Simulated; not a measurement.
Reactions of `NCC1CC1`.

Calculated with an electronic-structure code (gas phase, PBE0-D4/def2-TZVP geometries, no zero-point term in ΔE). CCSD(T)/CBS adds triple-zeta CCSD(T) − MP2 to the extrapolated MP2 energy (def2 sets, frozen cores). This one scheme is used for every species. Functionals use def2-TZVPP. Each species was taken in one conformer, which may not be the lowest.

```csv
reaction,CCSD(T)/CBS(def2) (kcal/mol)
`NCC1CC1` + `N=CO` → `N=COCN` + `C1CC1`,12.8
`NCC1CC1` + H–F → `FCC1CC1` + NH₃,1.9
`NCC1CC1` → `C=C(C)CN`,?
`NCC1CC1` → `CN1CCC1`,7.3
```

(1) Fill in the missing values. (Estimate.)

Largest T1 diagnostic: 0.014, for `N=CO`.

## Answers

(1) Computed: `NCC1CC1` → `C=C(C)CN`: -8.3 kcal/mol.

Wall-clock times of runs on species here: CCSD(T)/def2-TZVPP single point (9 runs), 0.25 s to 4.4 min each. They ran on 2 to 4 threads of various AMD EPYC, Arm Neoverse and Intel Xeon processors (where recorded). Some shared hosts; development build.
